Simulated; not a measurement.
Born–Oppenheimer molecular dynamics of C$_{2}$H$_{3}$S (6 atoms, charge 1, multiplicity 1). It starts from a relaxed structure.

Theory: UKS BLYP-D4/STO-3G.

```yaml
ensemble: NVT, Langevin thermostat
time_step: 0.5 fs
steps_asked: 266
set_temperature: 700 K
friction: 0.005 /fs
seed: 252275
```

First frame:

```xyz
6
Properties=species:S:1:pos:R:3
C -0.669 0.017 -0.847
C 0.155 -0.206 0.159
S 1.180 -0.678 1.371
H -1.782 0.017 -0.703
H -0.287 0.240 -1.878
H 1.403 0.609 1.898
```

Question: What does the run give?

Answer: All steps were run.

| Quantity | Value |
| --- | --- |
| steps done | 266 |
| time covered | 133 fs |
| mean temperature over the second half | 387 K |
| spread of the potential energy over the second half | 10.2 meV per atom |
| mean potential energy of the second half above the start | 32.6 meV per atom |

The mean temperature of the second half is 45 % below the set value. A run of 0.13 ps of so small a system gives no equilibrium averages. Limits of this set-up: minimal basis, the dipole of an ion depends on the origin.

Question: What happens to the structure?

Answer: The same pairs are bonded in the first frame and the last. Pairs count as bonded within 1.25 times the sum of covalent radii (0.12 Å more for H–H). Another seed would give other details.

Question: How do temperature and energy run in time?

Answer: 
```tsv
time (fs)	T (K)	potential energy less start (eV)
0.0	583	0.000
6.5	246	0.227
13.0	382	0.145
19.5	426	0.137
26.0	254	0.288
32.5	331	0.142
39.0	313	0.146
45.5	338	0.163
52.0	289	0.138
58.5	306	0.137
65.0	268	0.182
71.5	239	0.213
78.0	257	0.200
84.5	320	0.187
91.0	243	0.234
97.5	392	0.146
104.0	406	0.153
110.5	552	0.100
117.0	488	0.198
123.5	568	0.191
130.0	507	0.308
```

Time of the run: 4.5 min on 1 thread of Arm Neoverse V1 (shared host), peak memory 0.18 GiB.
